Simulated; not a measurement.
Input file:

```yaml
crystal:
  periodic: [false, false, false]
  atoms:
    - {symbol: Si, position_ang: [0.062176, 0.005245, 0.689414]}
    - {symbol: N, position_ang: [-0.102698, -0.759588, -0.765642]}
    - {symbol: N, position_ang: [-0.026078, 0.754402, -0.773822]}
    - {symbol: H, position_ang: [0.057031, -0.074075, 2.182928]}
basis:
  gaussian: {orbitals: cc-pVDZ}
magnetization: {spin_polarized: false, initial_magnetization: 1}
correlation: {method: bccd_t, electrons: outside_noble_gas}
scf: {lower_state_search: off}
```

```sh
$ dft run in.yaml --threads 1 --pin off --events-out ev --progress --plain --max-ram 2393MiB
```

(1) Roughly how long does this take on 1 thread of Arm Neoverse V1, shared host, and how much host memory?

```
these checks for a lower state are left out or cut short: stability, starts, cluster_reference, orbital_swaps, neighbouring_geometries, increment
503 factors; integrals over basis functions are off by at most 1.0e-3 eV
mean field evaluation 1: about -10832.3146 eV, gradient 3.1e1 eV
mean field evaluation 2: about -10832.3222 eV, gradient 3.1e1 eV
mean field evaluation 4: about -10835.0004 eV, gradient 1.1e1 eV
mean field evaluation 8: about -10835.4300 eV, gradient 1.4e-1 eV
mean field evaluation 16: about -10835.4454 eV, gradient 4.6e-1 eV
mean field -10835.44704500 eV, -398.1953343739 hartree, gradient 2.6e-6 eV, S^2 0.750000; 0 other end points of the search recorded, 0 dependent functions left out
7 core orbitals not correlated: weight in the atoms' cores, before any rotation towards them, 1.000 or more for the frozen orbitals, at most 0.000 for the correlated occupied ones
reference -10835.44704500 eV, -398.1953343739 hartree; 8, 7 occupied and 36, 37 virtual orbitals, 503 factors
second order -11.40140836 eV of doubles, -0.16584250 eV of singles
cycle   1  -11.20850699 eV  change    3.7e-1 eV  update   1.4e-1
cycle   2  -11.69393429 eV  change   -4.9e-1 eV  update   5.6e-2
cycle   3  -11.84022575 eV  change   -1.5e-1 eV  update   3.4e-2
cycle   4  -11.84995930 eV  change   -9.7e-3 eV  update   1.9e-2
cycle   5  -11.84533143 eV  change    4.6e-3 eV  update   1.3e-2
cycle   6  -11.85018401 eV  change   -4.9e-3 eV  update   1.0e-2
cycle   7  -11.85488651 eV  change   -4.7e-3 eV  update   8.1e-3
cycle   8  -11.86049972 eV  change   -5.6e-3 eV  update   6.1e-3
cycle   9  -11.85390406 eV  change    6.6e-3 eV  update   3.5e-3
cycle  10  -11.85704643 eV  change   -3.1e-3 eV  update   1.8e-3
cycle  11  -11.85453373 eV  change    2.5e-3 eV  update   1.0e-3
cycle  12  -11.85659917 eV  change   -2.1e-3 eV  update   6.3e-4
cycle  13  -11.85655471 eV  change    4.4e-5 eV  update   3.5e-4
cycle  14  -11.85632624 eV  change    2.3e-4 eV  update   1.9e-4
cycle  15  -11.85635244 eV  change   -2.6e-5 eV  update   9.8e-5
cycle  16  -11.85646972 eV  change   -1.2e-4 eV  update   7.2e-5
cycle  17  -11.85639202 eV  change    7.8e-5 eV  update   3.7e-5
cycle  18  -11.85640343 eV  change   -1.1e-5 eV  update   2.4e-5
cycle  19  -11.85640380 eV  change   -3.7e-7 eV  update   1.2e-5
perturbative correction -0.63816363 eV, -0.0234520808 hartree
Total energy: -10847.94161243 eV, -398.6545012579 hartree
Checks for a lower state left out: stability, starts, cluster_reference, orbital_swaps, neighbouring_geometries, increment
```

The singles that turn the determinant into the Brueckner one have T1 = 0.050.

Results:

(1) 3 s wall and 0.17 GiB.
